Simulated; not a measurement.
# A basis-limit estimate, worked out

An elementary step of C3H9N, closed shell (C₃H₉N (CC(C)N) → C₃H₆ (C=CC) + NH₃; N–C, C–H broken or loosened, N–H formed or tightened). “Start” and “end” are the PBE0-D4/def2-TZVP structures reached by relaxing down either side of its saddle point, with the molecules still in contact.

Basis: def2-TZVPP and def2-QZVPP; cores frozen in the correlated methods.

Energies in eV:

| quantity | end | start |
| --- | --- | --- |
| Hartree–Fock, triple zeta (X = 3) | -4716.84863 | -4717.38605 |
| Hartree–Fock, quadruple zeta (X = 4) | -4717.08560 | -4717.62266 |
| MP2 correlation, X = 3 | -20.30887 | -20.49657 |
| MP2 correlation, X = 4 | -21.63440 | -21.82057 |
| CCSD(T) correlation, X = 3 | -22.38745 | -22.50914 |

(1) Work out the step energy at the basis limit: extrapolate Hartree–Fock as E(X) = E∞ + A exp(−7.88 √X) and the MP2 correlation as E(X) = E∞ + B X^−2.97 (the exponents that Neese and Valeev fitted for def2-TZVPP and QZVPP), then add CCSD(T) − MP2 in triple zeta.

The T1 diagnostic stays at or below 0.013.

## Answers

(1) Each step is linear, so take the differences first (end − start): Hartree–Fock 0.53742 (X = 3) and 0.53706 (X = 4); MP2 correlation 0.18770 and 0.18617; CCSD(T) correlation 0.12169.
Two points give E∞ = E(4) + w [E(4) − E(3)], with w = 1/(exp(7.88 (2 − √3)) − 1) = 0.1377 for Hartree–Fock and w = 1/((4/3)^2.97 − 1) = 0.7407 for the correlation.
Hartree–Fock: 0.53706 + 0.1377 × (-0.00036) = 0.5370 eV.
MP2 correlation: 0.18617 + 0.7407 × (-0.00153) = 0.1850 eV.
CCSD(T) − MP2: 0.12169 − 0.18770 = -0.0660 eV.
Sum: 0.5370 + 0.1850 + (-0.0660) = 0.6560 eV, or 15.13 kcal/mol. Plain CCSD(T) in triple zeta gives 0.6591 eV, so the larger basis shifts the result by -0.0031 eV.

For scale, one of the runs: CCSD(T)/def2-TZVPP, 250 basis functions, launched by `dft run in.yaml --threads 4 --pin off --events-out ev --progress --plain --max-ram 9574MiB`. The run took 89 s on 4 CPU threads of an Arm Neoverse V2 (shared host), with 5.6 GiB of host memory at its peak.
